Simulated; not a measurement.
Abstraction of H: SiH2(SiH3)F + C2H5Si → SiH(SiH3)F + C2H6Si

Species: SiH2(SiH3)F, singlet; C2H5Si `C=C[SiH2]`, doublet; SiH(SiH3)F, doublet; C2H6Si (vinylsilane) `C=C[SiH3]`, singlet. A radical takes H: the energy is the difference in strength between two Si–H bonds in different surroundings.

Shapes, held fixed at every level: PBE0-D4/def2-TZVP. Flexible molecules stand in one conformer, not always the lowest. Programs: an electronic-structure code. The zero-point and thermal change to 298 K, harmonic and unscaled (PBE0-D4/def2-TZVP), is +1.3 kJ/mol.

```
               level                    kind  ΔH(298 K) (kJ/mol) core time (sum over the molecules)
       HF/def2-TZVPP            Hartree–Fock                +8.2                                  –
    SPW92/def2-TZVPP                     LDA                +4.3                               11 s
r2SCAN-D4/def2-TZVPP                meta-GGA                +6.6                               42 s
 BHLYP-D4/def2-TZVPP           global hybrid                +3.2                               23 s
  PBE0-D4/def2-TZVPP           global hybrid                +3.7                               26 s
  wB97X-V/def2-TZVPP  range-separated hybrid                +0.9                               63 s
   B2PLYP/def2-TZVPP           double hybrid                +1.6                               37 s
```

B2PLYP/def2-TZVPP gives ΔH(298 K) = +1.6 kJ/mol; the levels span +0.9 to +8.2. That is about zero within the method's error. The median of the levels is +3.7. No measured value is set beside it here. Spin contamination: C2H5Si (⟨S²⟩ up to 0.90). Open shells run unrestricted unless RO is named. Core time is wall time times threads, on shared x86 and Arm servers, and rough.

Run times: 32 timed runs behind this (inputs of 7 to 9 atoms) took 0.9 s to 2 min of wall time each (median 4.8 s), on 2 threads (processor not recorded), plus one NVIDIA H100 GPU for one of the runs. Among them: BHLYP-D4/def2-TZVPP single point (4 runs), 1.4 to 4.8 s each on 2 threads; PBE0-D4/def2-TZVP vibrational analysis (4 runs), 40 s to 1.9 min each on 2 threads. Each time covers all that its run computed. Some GPUs were shared with other jobs. The program was a development build.
